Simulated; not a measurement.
System: rock-salt LiBr. Method: r²SCANh (plane waves, PAW).

Numerical settings: plane-wave cutoff 520 eV, 8×8×8 k mesh, Fermi–Dirac smearing 0.01 eV, scalar-relativistic PAW data made under PBE.

On both sides of the equilibrium volume: at 19.901 Å³/atom the pressure is 0.85 GPa and the direct gap at Γ 6.666 eV; at 20.972 Å³/atom they are -0.64 GPa and 6.401 eV. The fitted bulk modulus is 28.2 GPa.

Problem. Work out the volume deformation potential of this gap and its pressure coefficient, in two ways.

Solution. a_V = dE_g/d ln V = (6.401 − 6.666)/ln(20.972/19.901) = -5.06 eV. Since dP = −B d ln V, dE_g/dP = −a_V/B = 179 meV/GPa. Straight from the pressures: (6.666 − 6.401)/(0.85 − (-0.64)) = 178 meV/GPa. At this level and over this range the gap at Γ widens under pressure.

Spin–orbit coupling is not included.
